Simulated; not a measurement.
Input file for the program: R-r2SCAN/def2-TZVPPD on CH4 (SMILES C) with ghost functions. Files ending in .json are basis or fitting sets from the Basis Set Exchange.

Input:
```yaml
crystal:
  periodic: [false, false, false]
  atoms:
    - {symbol: C, position_ang: [0.00378860, -0.05332310, 0.07245600]}
    - {symbol: H, position_ang: [0.09211875, -0.01137116, -1.01206274]}
    - {symbol: H, position_ang: [-1.04859502, -0.11948608, 0.34600015]}
    - {symbol: H, position_ang: [0.52965188, -0.93188648, 0.44388972]}
    - {symbol: H, position_ang: [0.43876912, 0.84734216, 0.50382329]}
basis:
  gaussian:
    orbitals: def2-TZVPPD.json
    ghost_atoms:
      - {symbol: O, position_ang: [-0.33060515, -1.02330988, 3.49246135]}
      - {symbol: C, position_ang: [-0.00522937, 0.08953149, 3.48085768]}
      - {symbol: O, position_ang: [0.32009080, 1.20258920, 3.47257903]}
hamiltonian:
  xc: {name: r2SCAN}
scf: {lower_state_search: off}
```

Output:

```
WARN dft: RAYON_NUM_THREADS=1 ignored (pool sized by the plan → 1); use --threads N
Functional definition: r2SCAN
these checks for a lower state are left out or cut short: stability, starts, cluster_reference, orbital_swaps, neighbouring_geometries, increment
integrals: 0.10 GiB planned
930 factors; their error is unknown
mean field: 0.88 GiB planned
mean field evaluation 1: about -1096.0187 eV, gradient 5.2e1 eV
mean field evaluation 2: about -1093.0782 eV, gradient 5.8e1 eV
mean field evaluation 4: about -1102.1013 eV, gradient 1.8e-1 eV
mean field evaluation 8: about -1102.0860 eV, gradient 4.4e-1 eV
mean field evaluation 16: about -1102.0863 eV, gradient 3.1e-6 eV
mean field -1102.08625891 eV, -40.5009229940 hartree, gradient 3.1e-6 eV, S^2 0.000000; 0 other end points of the search recorded, 0 dependent functions left out
reference -1102.08626839 eV, -40.5009233423 hartree; 5, 5 occupied and 217, 217 virtual orbitals, 930 factors
Total energy: -1102.08626839 eV, -40.5009233423 hartree
Checks for a lower state left out: stability, starts, cluster_reference, orbital_swaps, neighbouring_geometries, increment
```

The calculation finished and met its thresholds.

Cost: around 2.5 core-seconds (rough).
